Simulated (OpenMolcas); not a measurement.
# PH2 (SMILES [PH2]), step by step

Wanted: a series of 13 runs (ROHF/ANO-R0, CASSCF(7,6)/ANO-R1, MC-PDFT[ftLSDA](7,6)/ANO-R1, RASSCF(7,8)/ANO-R1, CASPT2(7,6)/ANO-R1, CASPT2(6,6)/ANO-R1, CASPT2[IPEA 0](7,6)/ANO-R1, MC-PDFT[tPBE](7,6)/ANO-R1, and more) of H2P. 

The calculation is run with OpenMolcas 26.06.

1 further run of the same task is left out (it didn't finish).

## 1. Starting point

PH2: 3 atoms, total charge 0, spin state doublet. SMILES: `[PH2]`. The shape is that of a PBE0-D4/def2-TZVP optimisation.

Bond lengths: P1–H2 1.424 Å, P1–H3 1.424 Å. Angles: H2–P1–H3 91.5°.

## 2. A single-point energy at ROHF/ANO-R0 (sfX2C) (run 1)

Contents of step1.inp:

```
&GATEWAY
  Coord
  3
  angstrom
  P        0.525730      -0.309370       0.258210
  H        0.114640       1.051490       0.176750
  H       -0.640370      -0.742120      -0.434970
  Basis=ANO-R0
  Group=NoSym

&SEWARD

&SCF
  UHF
  Spin=2
  PrOrbitals=1

&RASSCF
  FileOrb=$Project.UnaOrb
  Spin=2
  Nactel=1 0 0
  Inactive=8
  Ras2=1
  OutOrbitals=Canonical
  OrbListing=Nothing
```

Launch:

```
$ export MOLCAS_MEM=1860
$ pymolcas step1.inp > step1.log
```

The log of the run:

```text
--- Start Module: gateway ---
[...]
--- Stop Module: gateway /rc=_RC_ALL_IS_WELL_ ---
[...]
      Basis functions           11
[...]
--- Start Module: scf ---
[...]
       Convergence after   9 Iterations
[...]
::    Total SCF energy                               -342.4696090149
[...]
      Total spin, S                                     0.5026226709
[...]
--- Stop Module: scf /rc=_RC_ALL_IS_WELL_ ---
--- Start Module: rasscf ---
[...]
      Number of active orbitals                  1
[...]
      Spin quantum number                      0.5
[...]
      Active orbitals                            1
[...]
      Number of CSFs                             1
[...]
      Number of root(s) required                 1
[...]
      Convergence after  7 iterations
[...]
      printout of CI-coefficients larger than  0.05 for root  1
      energy=    -342.468697
      conf/sym  1     Coeff  Weight
             1  u   1.00000 1.00000
      Natural orbitals and occupation numbers for root  1
      sym 1:   1.000000
      ************************************************************************************************************************
      *                                                    Final results                                                     *
[...]
::    RASSCF root number  1 Total energy:   -342.46869704
[...]
      Total electronic charge=   17.000000
      Total            charge=   -0.000000
[...]
      Dipole Moment (debye):
      Origin of the operator (angstrom)=    0.4775   -0.2810    0.2345
                   X= -2.7080E-01               Y=  1.5935E-01               Z= -1.3300E-01           Total=  3.4120E-01
      Quadrupole Moment (debye*angstrom):
[...]
--- Stop Module: rasscf /rc=_RC_ALL_IS_WELL_ ---
[...]
```

It took 1.7 s on 1 thread of Intel Xeon 6975P-C (Granite Rapids), shared host; peak memory 0.41 GiB.

## 3. The excited states at CASSCF(7,6)/ANO-R1 (sfX2C, RICD fitting, 6 states averaged) (run 2)

Contents of step2.inp:

```
* H2P CASSCF

&GATEWAY
 COORD
 3
 angstrom
 P        0.525730      -0.309370       0.258210
 H        0.114640       1.051490       0.176750
 H       -0.640370      -0.742120      -0.434970
 BASIS
 ANO-R0
 GROUP
 NoSym

&SEWARD

&RASSCF
 FILEORB
 $CurrDir/step1.RasOrb
 SPIN
 2
 NACTEL
 7 0 0
 INACTIVE
 5
 RAS2
 6
 CIROOT
 6 6 1
 ORBLISTING
 Nothing
>>> COPY $Project.RunFile RUNFIL1
>>> COPY $Project.RasOrb INPORB

&GATEWAY
 COORD
 3
 angstrom
 P        0.525730      -0.309370       0.258210
 H        0.114640       1.051490       0.176750
 H       -0.640370      -0.742120      -0.434970
 BASIS
 ANO-R1
 GROUP
 NoSym
 RICD

&SEWARD
>>> COPY $Project.RunFile RUNFIL2

&EXPBAS

&RASSCF
 FILEORB
 $Project.ExpOrb
 SPIN
 2
 NACTEL
 7 0 0
 INACTIVE
 5
 RAS2
 6
 CIROOT
 6 6 1
 ORBLISTING
 Nothing
```

Launch:

```
$ export MOLCAS_MEM=1860
$ pymolcas step2.inp > step2.log
```

The log of the run:

```text
--- Start Module: gateway ---
[...]
      Basis functions           11
[...]
      Number of active orbitals                  6
[...]
      Spin quantum number                      0.5
[...]
      Active orbitals                            6
[...]
      Number of CSFs                           210
[...]
      Number of root(s) required                 6
[...]
      Convergence after  5 iterations
[...]
      printout of CI-coefficients larger than  0.05 for root  1
      energy=    -342.493933
      conf/sym  111111     Coeff  Weight
             1  222u00   0.98472 0.96966
            37  220u02   0.06736 0.00454
            44  2uduud  -0.06877 0.00473
            61  202u02   0.07209 0.00520
[...]
      Natural orbitals and occupation numbers for root  1
      sym 1:   1.992763   1.975351   1.977682   1.000000   0.022282   0.031922
      Natural orbitals and occupation numbers for root  2
      sym 1:   1.986502   1.973108   1.002632   1.996434   0.018109   0.023214
      Natural orbitals and occupation numbers for root  3
      sym 1:   1.986381   1.058152   1.955480   1.883665   0.031522   0.084801
[...]
::    RASSCF root number  1 Total energy:   -342.49393263
::    RASSCF root number  2 Total energy:   -342.40636741
[...]
      Basis functions           28
[...]
--- Start Module: expbas ---
[...]
      Convergence after 17 iterations
[...]
      Natural orbitals and occupation numbers for root  3
      sym 1:   1.991354   1.989302   1.947244   0.049042   0.994367   0.028692
      Natural orbitals and occupation numbers for root  4
      sym 1:   1.989876   1.134716   1.963783   1.750136   0.005380   0.156109
      Natural orbitals and occupation numbers for root  5
      sym 1:   1.996978   1.875768   1.944543   0.297244   0.003612   0.881855
      Natural orbitals and occupation numbers for root  6
      sym 1:   1.991381   1.974024   1.010768   1.000000   0.993661   0.030166
      ************************************************************************************************************************
      *                                                    Final results                                                     *
[...]
::    RASSCF root number  3 Total energy:   -342.49134524
::    RASSCF root number  4 Total energy:   -342.48991665
::    RASSCF root number  5 Total energy:   -342.47049205
::    RASSCF root number  6 Total energy:   -342.42305617
[...]
      Dipole Moment (debye):
      Origin of the operator (angstrom)=    0.4775   -0.2810    0.2345
                   X=  4.4491E-01               Y= -2.6177E-01               Z=  2.1852E-01           Total=  5.6056E-01
      Quadrupole Moment (debye*angstrom):
[...]
```

Run time: 5.4 s. Hardware: 1 thread of Intel Xeon 6975P-C (Granite Rapids), shared host; peak memory 0.41 GiB.

The roots found:

```csv
excited state,energy (eV)
1,3.215
2,5.898
3,5.936
4,6.465
5,7.756
```

Runs 3 to 4 aren't shown in full; the table further down has their settings and results.

## 4. The excited states at RASSCF(7,8)/ANO-R1 (sfX2C, RICD fitting, 6 states averaged) (run 5)

Contents of step5.inp:

```
* H2P RASSCF
>>> EXPORT MOLCAS_PRINT=2
&gateway
coord
3
angstrom
P        0.525730      -0.309370       0.258210
H        0.114640       1.051490       0.176750
H       -0.640370      -0.742120      -0.434970
basis = ANO-R1
group = NoSym
ricd
&seward
&rasscf
fileorb = $CurrDir/step2.RasOrb
spin = 2
nactel = 7 3 3
inactive = 5
ras1 = 3
ras2 = 1
ras3 = 4
ciroot = 6 6 1
orblisting = Nothing
```

Launch:

```
$ export MOLCAS_MEM=1860
$ pymolcas step5.inp > step5.log
```

The log of the run:

```text
--- Start Module: gateway ---
[...]
      Basis functions           28
[...]
      Number of active orbitals                  8
[...]
      Spin quantum number                      0.5
[...]
      Active orbitals                            8
[...]
      Number of CSFs                           984
[...]
      Number of root(s) required                 6
[...]
      Convergence after115 iterations
[...]
      printout of CI-coefficients larger than  0.05 for root  1
      energy=    -342.737690
      conf/sym  11111111     Coeff  Weight
             1  222u0000  -0.96810 0.93721
             8  2220000u   0.14279 0.02039
            24  2202000u  -0.05716 0.00327
           120  220u0200  -0.08851 0.00783
           140  2udu0ud0   0.05636 0.00318
           168  202u0200  -0.05836 0.00341
[...]
      Natural orbitals and occupation numbers for root  1
      sym 1:   1.988467   1.978738   1.960945   1.001046   0.000799   0.034599   0.021633   0.013773
      Natural orbitals and occupation numbers for root  2
      sym 1:   1.979968   1.969487   1.007600   1.970488   0.001084   0.023884   0.021449   0.026039
      Natural orbitals and occupation numbers for root  3
      sym 1:   1.982071   1.066233   1.934921   1.877677   0.001169   0.091441   0.029527   0.016962
      Natural orbitals and occupation numbers for root  4
      sym 1:   1.983517   1.979566   1.920014   0.065781   0.997042   0.032144   0.014719   0.007218
      Natural orbitals and occupation numbers for root  5
      sym 1:   1.986279   1.936562   1.922403   0.168911   0.000798   0.948988   0.021384   0.014675
      Natural orbitals and occupation numbers for root  6
      sym 1:   1.979249   1.964511   1.009253   0.996074   0.994549   0.030412   0.017172   0.008782
      ************************************************************************************************************************
      *                                                    Final results                                                     *
[...]
::    RASSCF root number  1 Total energy:   -342.73768999
::    RASSCF root number  2 Total energy:   -342.62755117
::    RASSCF root number  3 Total energy:   -342.52990846
::    RASSCF root number  4 Total energy:   -342.52193435
::    RASSCF root number  5 Total energy:   -342.49421385
::    RASSCF root number  6 Total energy:   -342.45931654
[...]
      Dipole Moment (debye):
      Origin of the operator (angstrom)=    0.4775   -0.2810    0.2345
                   X= -8.7602E-02               Y=  5.1930E-02               Z= -4.3237E-02           Total=  1.1064E-01
      Quadrupole Moment (debye*angstrom):
[...]
```

Run time: 94 s. Hardware: 1 thread of Intel Xeon 6975P-C (Granite Rapids), shared host; peak memory 0.078 GiB.

The roots found:

```csv
excited state,energy (eV)
1,2.997
2,5.654
3,5.871
4,6.625
5,7.575
```

Runs 6 to 12 aren't shown in full; the table further down has their settings and results.

## 5. The vertical excitations at MRCI(7,6)/ANO-R1 (sfX2C, 2 states averaged) (run 13)

Contents of step13.inp:

```
* H2P MRCI

&gateway
 coord
 3
 angstrom
 P        0.525730      -0.309370       0.258210
 H        0.114640       1.051490       0.176750
 H       -0.640370      -0.742120      -0.434970
 basis
 ANO-R1
 group
 NoSym

&seward

&rasscf
 fileorb
 $CurrDir/step2.RasOrb
 spin
 2
 nactel
 7 0 0
 inactive
 5
 ras2
 6
 ciroot
 2 2 1
 orblisting
 Nothing

&motra
 lumorb
 frozen
 5

&guga
 electrons
 7
 spin
 2
 inactive
 0
 active
 6
 ciall
 1

&mrci
 sdci
 nrroots
 2
 roots
 1 2
```

Launch:

```
$ export MOLCAS_MEM=1860
$ pymolcas step13.inp > step13.log
```

The log of the run:

```text
--- Start Module: gateway ---
[...]
--- Stop Module: gateway /rc=_RC_ALL_IS_WELL_ ---
[...]
      Basis functions           28
[...]
      Number of active orbitals                  6
[...]
      Spin quantum number                      0.5
[...]
      Active orbitals                            6
[...]
      Number of CSFs                           210
[...]
      Number of root(s) required                 2
[...]
 ###    WARNING: Large orbital rotation.                                     ###
 ###############################################################################
      Molecular orbital  10 of symmetry 1 MO space 2  weight is    0.254967
[...]
      Convergence after 16 iterations
[...]
      printout of CI-coefficients larger than  0.05 for root  1
      energy=    -342.728744
      conf/sym  111111     Coeff  Weight
             1  222u00  -0.98536 0.97093
            23  u22du0   0.05104 0.00261
            37  220u02  -0.05423 0.00294
            44  2uduud   0.06982 0.00487
            61  202u02  -0.07215 0.00521
            68  ud2uud   0.05242 0.00275
[...]
      Natural orbitals and occupation numbers for root  1
      sym 1:   1.994094   1.973449   1.978893   1.000000   0.024354   0.029211
      Natural orbitals and occupation numbers for root  2
      sym 1:   1.982778   1.964786   1.006131   1.995812   0.024405   0.026088
      ************************************************************************************************************************
      *                                                    Final results                                                     *
[...]
::    RASSCF root number  1 Total energy:   -342.72874361
::    RASSCF root number  2 Total energy:   -342.61674989
[...]
      Dipole Moment (debye):
      Origin of the operator (angstrom)=    0.4775   -0.2810    0.2345
                   X= -6.1748E-02               Y=  3.6330E-02               Z= -3.0328E-02           Total=  7.7798E-02
      Quadrupole Moment (debye*angstrom):
[...]
--- Start Module: guga ---
[...]
--- Stop Module: guga /rc=_RC_ALL_IS_WELL_ ---
--- Start Module: mrci ---
[...]
       (But an ACPF correction will be computed)
       USE THE DEFAULT ACPF G-VALUE GFAC=  0.28571428571428570
[...]
                ACPF CORRECTION:    -0.00558874
[...]
      Total electronic charge=   17.000000
      Total            charge=    0.000000
[...]
     ACPF CORRECTION:     -0.00472252     -0.00558874
[...]
  CI State   1     Total energy:   -342.83278003     QDav:     -0.00673380     QACPF:     -0.00472252
  CI State   2     Total energy:   -342.72455662     QDav:     -0.00798991     QACPF:     -0.00558874
[...]
--- Stop Module: mrci /rc=_RC_ALL_IS_WELL_ ---
[...]
```

It took 4.5 s on 1 thread of Intel Xeon 6975P-C (Granite Rapids), shared host; peak memory 0.38 GiB.

## 6. The series

```csv
run,level,integral approximation,task,partner,energy (Eh),dipole moment (D) of the reference,wall time
1,ROHF/ANO-R0 (sfX2C),none,energy,base,-342.468697,0.34,1.7 s
2,"CASSCF(7,6)/ANO-R1 (sfX2C, RICD fitting, 6 states averaged)",RICD,excited,base,-342.708078,0.67,5.4 s
3,"CASSCF(7,6)/ANO-R1 (sfX2C, RICD fitting)",RICD,optimise,base,-342.730590,0.73,9.3 s
4,"MC-PDFT[ftLSDA](7,6)/ANO-R1 (sfX2C, RICD fitting, 6 states averaged)",RICD,excited,base,-342.434357,–,3.3 s
5,"RASSCF(7,8)/ANO-R1 (sfX2C, RICD fitting, 6 states averaged)",RICD,excited,base,-342.737690,0.69,94 s
6,"CASSCF(7,6)/ANO-R1 (sfX2C, RICD fitting, PCM heptane, 6 states averaged)",RICD,excited,base,-342.708215,0.73,3.9 s
7,"CASSCF(7,6)/ANO-R1 (sfX2C, RICD fitting, root 2, 6 states averaged)",RICD,optimise,base,-342.625414,–,17 s
8,"CASPT2(7,6)/ANO-R1 (sfX2C, RICD fitting, ipea shift 0.25 Eh, pt2 variant XDW, real shift 0.3 Eh, 6 states averaged)",RICD,excited,base,-342.811971,0.67,2.9 s
9,"CASPT2(6,6)/ANO-R1 (sfX2C, RICD fitting, ipea shift 0.25 Eh, pt2 variant SS, 6 states averaged, sigma2 shift 0.3)",RICD,excited,cation,-342.466367,–,3.9 s
10,"CASPT2[IPEA 0](7,6)/ANO-R1 (sfX2C, RICD fitting, ipea shift 0 Eh, multiplet size 2, pt2 variant MS, 6 states averaged)",RICD,magnetism,base,-342.814197,–,3.3 s
11,"MC-PDFT[tPBE](7,6)/ANO-R1 (sfX2C, RICD fitting, 6 states averaged)",RICD,excited,base,-343.163882,0.67,3.6 s
12,"CASPT2[IPEA 0.1](7,6)/ANO-R1 (sfX2C, RICD fitting, casscf thresholds set, ipea shift 0.1 Eh, pt2 variant XDW, 6 states averaged)",RICD,excited,base,-342.812640,0.67,2.9 s
13,"MRCI(7,6)/ANO-R1 (sfX2C, 2 states averaged)",none,excited,base,-342.832780,0.96,4.5 s
```

## 7. Results

| quantity | value |
| --- | --- |
| run 13, MRCI(7,6)/ANO-R1: energy of the lowest of 2 roots | -342.83278 Eh |
| run 13, MRCI(7,6)/ANO-R1: dipole moment (CASSCF density) | 0.96 D |
| run 13, MRCI(7,6)/ANO-R1: lowest excitation energy within this active space | 2.94 eV |

In words: In run 1 the basis is minimal, so the values are rough. All runs together took 2.6 min, the longest 94 s.
